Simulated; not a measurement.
Consider the substitution at a C–C bond: `CC#CCF` + CH₃SH → `CSCF` + `C#CC`.

Isolated molecules relaxed with PBE0-D4/def2-TZVP; ΔE leaves out vibrations. CCSD(T)/CBS is the MP2 limit (def2-TZVPP, def2-QZVPP) plus CCSD(T) − MP2 in def2-TZVPP, frozen cores. This one scheme is used for every species. Functionals use def2-TZVPP. HSE06 is defined as in plane-wave codes. Each species was taken in one conformer, which may not be the lowest.

`CC#CCF`:

```xyz
10

C     1.494   -1.380   -0.336
C     0.456   -0.395   -0.110
C    -0.411    0.415    0.082
C    -1.447    1.403    0.306
F    -2.531    0.863    0.976
H     1.643   -1.558   -1.403
H     1.225   -2.330    0.131
H     2.445   -1.053    0.092
H    -1.811    1.803   -0.646
H    -1.064    2.233    0.909
```

CH₃SH:

```xyz
6

C     0.308   -0.230   -0.306
S    -1.128   -0.100    0.782
H     0.229    0.448   -1.155
H     0.315   -1.254   -0.679
H     1.237   -0.051    0.234
H    -0.962    1.186    1.123
```

`CSCF`:

```xyz
9

C    -1.240   -0.533   -0.263
S     0.481   -0.839   -0.691
C     1.264    0.444    0.257
F     1.052    1.707   -0.259
H    -1.405   -0.655    0.808
H    -1.545    0.464   -0.580
H    -1.836   -1.271   -0.799
H     2.337    0.239    0.242
H     0.894    0.444    1.285
```

`C#CC`:

Cartesian coordinates in Å:
```
C -0.816 -1.407 -0.494
C -0.240 -0.414 -0.145
C 0.456 0.785 0.276
H -1.327 -2.287 -0.804
H 0.936 1.276 -0.574
H -0.236 1.498 0.731
H 1.229 0.549 1.011
```

```csv
species,HSE06-D4 energy (Eh)
`CC#CCF`,-255.00973
CH₃SH,-438.52918
`CSCF`,-576.99197
`C#CC`,-116.54341
```

Work out ΔE.

ΔE = (-576.99197) + (-116.54341) − (-255.00973) − (-438.52918) = 0.00353 Eh = +0.10 eV. CCSD(T)/CBS gives +0.04 eV.

Largest T1 diagnostic among the species: 0.011.

The D4 term adds −0.03 eV with B3LYP and −0.02 eV with PBE0; it sums over pairs of atoms, weighted by their polarisabilities, and B3LYP, whose exchange is more repulsive, gets the larger term. Leaving LDA and LC-ωPBE aside and taking each functional with its dispersion term where it has one, the values, not all of them listed here, spread over 0.06 eV, from revPBE-D4 to BHLYP-D4. At CCSD(T), def2-SVP lies +0.16 eV from the extrapolated value and def2-TZVPP +0.04 eV.

B3LYP here is the variant with VWN-RPA as its local correlation; programs differ in this.

Wall times of runs on species here (6 to 10 atoms): LC-wPBE/def2-TZVPP single point (3 runs), 0.4 to 3 s each on 2 to 4 threads; PBE-D4/def2-TZVPP single point (4 runs), 0.4 to 3.2 s each on 2 to 4 threads; BHLYP-D4/def2-TZVPP single point (4 runs), 0.4 to 3.5 s each on 2 to 4 threads; PBE0-D4/def2-TZVP relaxation (4 runs), 2.7 to 25 s each on 2 to 4 threads; CCSD(T)/def2-TZVPP single point (4 runs), 1.4 s to 2.3 min each on 2 to 4 threads; HSE06-D4/def2-TZVPP single point, 2.4 min on 2 threads. They ran on Arm Neoverse V1 or Intel Xeon 6975P-C (where recorded). Some hosts were shared, so the times are rough. The program was a development build.
